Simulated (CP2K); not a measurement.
# C3H4Cl2 (SMILES Cl[C@@H]1C[C@@H]1Cl): AM1

What is the vertical electron affinity of C3H4Cl2 at AM1? 

Program for the calculation: CP2K 2026.2.

3 further runs of the same task are left out: 3 set aside as unsound or not needed.

### 1 Starting point

C3H4Cl2: 9 atoms, total charge 0, spin state singlet. SMILES: `Cl[C@@H]1C[C@@H]1Cl`. The coordinates come from a GFN2-xTB relaxation.

Bond lengths: Cl1–C2 1.752 Å, C2–C3 1.498 Å, C2–C4 1.500 Å, C3–C4 1.498 Å, C4–Cl5 1.752 Å, C2–H6 1.081 Å, C3–H7 1.079 Å, C3–H8 1.079 Å, C4–H9 1.081 Å. Some angles: Cl1–C2–C3 119.0°, Cl1–C2–C4 119.5°, C3–C2–C4 60.0°, C2–C3–C4 60.1°, C2–C4–C3 60.0°, C2–C4–Cl5 119.5°, C3–C4–Cl5 118.9°, Cl1–C2–H6 111.2°, C3–C2–H6 120.1°, C4–C2–H6 118.7°.

### 2 Energy and forces at AM1

Input file gas.inp:

```
&GLOBAL
  PROJECT gas
  RUN_TYPE ENERGY_FORCE
  PRINT_LEVEL MEDIUM
&END GLOBAL

&FORCE_EVAL
  METHOD QUICKSTEP
  &DFT
    CHARGE 0
    MULTIPLICITY 1
    ! Quickstep
    &QS
      METHOD AM1
      EPS_DEFAULT 1.0E-10
      &SE
        &COULOMB
          CUTOFF [angstrom] 50
          RC_RANGE [angstrom] 0
        &END COULOMB
        &EXCHANGE
          CUTOFF [angstrom] 50
          RC_RANGE [angstrom] 0
        &END EXCHANGE
      &END SE
    &END QS
    &POISSON
      PERIODIC NONE
      POISSON_SOLVER ANALYTIC
    &END POISSON
    &SCF
      SCF_GUESS ATOMIC
      EPS_SCF 1.0E-06
      MAX_SCF 30
      &OT ON
        MINIMIZER DIIS
        PRECONDITIONER FULL_SINGLE_INVERSE
      &END OT
      &OUTER_SCF
        EPS_SCF 1.0E-06
        MAX_SCF 10
      &END OUTER_SCF
    &END SCF
    ! extra output
    &PRINT
      &MOMENTS
        PERIODIC F
        REFERENCE COM
        MAX_MOMENT 1
      &END MOMENTS
      &MO_CUBES
        NLUMO 1
        NHOMO -1
        WRITE_CUBE F
      &END MO_CUBES
      &HIRSHFELD OFF
      &END HIRSHFELD
    &END PRINT
  &END DFT
  &SUBSYS
    &CELL
      ABC [angstrom] 19.1 19.3 18.7
      PERIODIC NONE
    &END CELL
    &COORD
      SCALED T
      Cl   0.58087827   0.57435881   0.44619599
      C    0.49268874   0.55279819   0.45932112
      C    0.46964267   0.52808782   0.53153289
      C    0.47260864   0.47840648   0.47004198
      Cl   0.53767618   0.41439974   0.46941150
      H    0.45871178   0.58560026   0.42779171
      H    0.50941178   0.52308161   0.57220829
      H    0.41912173   0.54408886   0.55144893
      H    0.42471021   0.45972047   0.44597834
    &END COORD
  &END SUBSYS
  ! extra output
  &PRINT
    &FORCES ON
    &END FORCES
  &END PRINT
&END FORCE_EVAL
```

Launch:

```sh
$ OMP_NUM_THREADS=1 cp2k.psmp gas.inp > gas.out
```

Output:

```text
CP2K| version string:                                       CP2K version 2026.2
[...]
 GLOBAL| Method name                                                        CP2K
[...]
 GLOBAL| Run type                                                   ENERGY_FORCE
[...]
                             - Atoms:                                          9
[...]
                             - Spherical basis functions:                     24
[...]
 Number of electrons:                                                         30
[...]
     1 OT DIIS     0.80E-01    0.0     0.33373245       -38.6104210494 -3.86E+01
[...]
    16 OT DIIS     0.80E-01    0.0     0.00000079       -43.5816715924 -7.84E-11
  *** SCF run converged in    16 steps ***
  Core-core repulsion energy [eV]:                           2154.32350911363301
  Core Hamiltonian energy [eV]:                             -1899.74219083417756
  Two-electron integral energy [eV]:                        -2880.99782618323661
  Electronic energy [eV]:                                   -3340.24110392579587
  Total energy [eV]:                                        -1185.91759481216286
  Atomic reference energy [eV]:                              1186.21310164390115
  Heat of formation [kcal/mol]:                                 6.81454996786606
[...]
 SE_DIPOLE| Moment [Debye]          2.05178012      -0.60850058      -0.42898593
 SE_DIPOLE| Derivative [a.u.]       0.00000000       0.00000000       0.00000000
 *** WARNING in qs_scf_post_se.F:140 :: Printing of MO cube files not ***
 *** implemented for Semi-Empirical method.                           ***
 ENERGY| Total FORCE_EVAL ( QS ) energy [hartree]            -43.581671592493180
 FORCES| Atomic forces [hartree/bohr]
 FORCES|   Atom     x               y               z               |f|
 FORCES|      1 -1.75851488E-02 -9.62160629E-04  1.14155761E-03   1.76484098E-02
 FORCES|      2  2.67042362E-02  1.69024826E-03 -6.16583448E-04   2.67647781E-02
 FORCES|      3  4.95630182E-03 -2.88754894E-03 -1.12966694E-02   1.26695543E-02
 FORCES|      4  2.22804598E-02 -1.47139881E-02  1.93799460E-03   2.67708079E-02
 FORCES|      5 -1.47259711E-02  9.73655858E-03 -5.09986421E-04   1.76611122E-02
 FORCES|      6 -5.91363521E-03  1.12935550E-02 -9.90949261E-03   1.61466253E-02
 FORCES|      7  1.16183431E-02 -5.35240041E-04  1.83288515E-02   2.17075834E-02
 FORCES|      8 -1.60179244E-02  5.46674580E-03  8.06023786E-03   1.87463769E-02
 FORCES|      9 -1.13166613E-02 -9.08816986E-03 -7.13590971E-03   1.61735235E-02
 FORCES| Sum     1.58206781E-15 -5.48172618E-16  4.44089210E-16
 FORCES| Total atomic force                                       1.73223757E-15
[...]
```

Run time: 0.94 s. Hardware: 1 thread of Arm Neoverse N1, shared host; peak memory 0.14 GiB.

### 3 The doublet anion at the same level

Input file calc.inp:

```
&GLOBAL
  PROJECT calc
  RUN_TYPE ENERGY_FORCE
  PRINT_LEVEL MEDIUM
&END GLOBAL

&FORCE_EVAL
  METHOD QUICKSTEP
  &DFT
    CHARGE -1
    MULTIPLICITY 2
    UKS T
    &QS
      METHOD AM1
      EPS_DEFAULT 1.0E-10
      &SE
        &COULOMB
          CUTOFF [angstrom] 50
          RC_RANGE [angstrom] 0
        &END COULOMB
        &EXCHANGE
          CUTOFF [angstrom] 50
          RC_RANGE [angstrom] 0
        &END EXCHANGE
      &END SE
    &END QS
    ! cluster boundary conditions
    &POISSON
      PERIODIC NONE
      POISSON_SOLVER ANALYTIC
    &END POISSON
    &SCF
      SCF_GUESS ATOMIC
      EPS_SCF 1.0E-06
      MAX_SCF 100
      ADDED_MOS 4
      &DIAGONALIZATION
        ALGORITHM STANDARD
      &END DIAGONALIZATION
      &MIXING
        METHOD DIRECT_P_MIXING
        ALPHA 0.4
      &END MIXING
    &END SCF
    ! extra output
    &PRINT
      &MOMENTS
        PERIODIC F
        REFERENCE COM
        MAX_MOMENT 1
      &END MOMENTS
      &MO ON
        ENERGIES T
        OCCUPATION_NUMBERS T
        NDIGITS 6
        &EACH
          QS_SCF 0
        &END EACH
        ADD_LAST NUMERIC
      &END MO
      &HIRSHFELD OFF
      &END HIRSHFELD
    &END PRINT
  &END DFT
  ! atoms, cell and kinds
  &SUBSYS
    &CELL
      ABC 19.1 19.3 18.7
      PERIODIC NONE
    &END CELL
    &COORD
      SCALED T
      Cl   0.58087827   0.57435881   0.44619599
      C    0.49268874   0.55279819   0.45932112
      C    0.46964267   0.52808782   0.53153289
      C    0.47260864   0.47840648   0.47004198
      Cl   0.53767618   0.41439974   0.46941150
      H    0.45871178   0.58560026   0.42779171
      H    0.50941178   0.52308161   0.57220829
      H    0.41912173   0.54408886   0.55144893
      H    0.42471021   0.45972047   0.44597834
    &END COORD
  &END SUBSYS
  ! extra output
  &PRINT
    &FORCES ON
    &END FORCES
  &END PRINT
&END FORCE_EVAL
```

Launch:

```sh
$ OMP_NUM_THREADS=1 cp2k.psmp -i calc.inp -o calc.out
```

Output:

```text
CP2K| version string:                                       CP2K version 2026.2
[...]
 GLOBAL| Method name                                                        CP2K
[...]
 GLOBAL| Run type                                                   ENERGY_FORCE
[...]
                             - Atoms:                                          9
[...]
                             - Spherical basis functions:                     24
[...]
 Number of electrons:                                                         16
[...]
     1 P_Mix/Diag. 0.40E+00    0.0     0.35995304       -37.6618634339 -3.77E+01
[...]
    33 DIIS/Diag.  0.21E-06    0.0     0.00000083       -43.5630390798  8.51E-12
  *** SCF run converged in    33 steps ***
  Core-core repulsion energy [eV]:                           2154.32350911363301
  Core Hamiltonian energy [eV]:                             -1948.29769295835763
  Two-electron integral energy [eV]:                        -2782.87278903018387
  Electronic energy [eV]:                                   -3339.73408747344956
  Total energy [eV]:                                        -1185.41057835981678
  Atomic reference energy [eV]:                              1186.21310164390115
  Heat of formation [kcal/mol]:                                18.50662804511752
[...]
 SE_DIPOLE| Moment [Debye]          1.47969778      -0.43344357      -0.24775856
 SE_DIPOLE| Derivative [a.u.]       0.00000000       0.00000000       0.00000000
 ENERGY| Total FORCE_EVAL ( QS ) energy [hartree]            -43.563039079848807
 FORCES| Atomic forces [hartree/bohr]
 FORCES|   Atom     x               y               z               |f|
 FORCES|      1  2.99417194E-02  1.31784006E-02 -8.77343322E-03   3.38696019E-02
 FORCES|      2 -2.76282958E-02 -3.43590779E-02  1.27543757E-02   4.58970921E-02
 FORCES|      3 -4.26368293E-04 -2.40820454E-03 -1.77522815E-02   1.79199536E-02
 FORCES|      4 -6.29158362E-03  4.55135055E-02  1.75426620E-03   4.59797853E-02
 FORCES|      5  1.90155797E-02 -2.80006676E-02 -3.03984768E-03   3.39833832E-02
 FORCES|      6 -1.35212778E-03  1.11851345E-02 -7.84959497E-03   1.37314102E-02
 FORCES|      7  1.07454169E-02 -5.39214130E-04  1.65423007E-02   1.97332827E-02
 FORCES|      8 -1.68358705E-02  6.11394598E-03  1.12347204E-02   2.11434579E-02
 FORCES|      9 -7.16847013E-03 -1.06838225E-02 -4.87050561E-03   1.37569201E-02
 FORCES| Sum     3.88578059E-16 -3.19189120E-16  1.94289029E-16
 FORCES| Total atomic force                                       5.39094452E-16
[...]
```

Wall time 0.57 s (1 thread of Arm Neoverse N1, shared host); peak memory 0.14 GiB.

### 4 What came out

Level: AM1.

| quantity | value |
| --- | --- |
| singlet C3H4Cl2: total energy | -43.58167 Eh |
| singlet C3H4Cl2: dipole moment | 2.18 D |
| singlet C3H4Cl2: heat of formation at this unrelaxed shape | 6.8 kcal/mol |
| singlet C3H4Cl2: largest force on an atom | 1.377 eV/Å |
| doublet anion: total energy | -43.56304 Eh |
| doublet anion: HOMO energy (highest over α and β) | 0.19 eV |
| doublet anion: LUMO energy (lowest over α and β) | 6.22 eV |
| doublet anion: heat of formation at this unrelaxed shape | 18.5 kcal/mol |
| doublet anion: largest force on an atom | 2.364 eV/Å |
| vertical electron affinity (to the doublet anion) | -0.507 eV |

The anion lies 0.51 eV (11.7 kcal/mol) above the neutral: the electron isn't bound at this level. The largest force (singlet C3H4Cl2) is 1.38 eV/Å: the shape isn't a stationary point for this species at this level. 
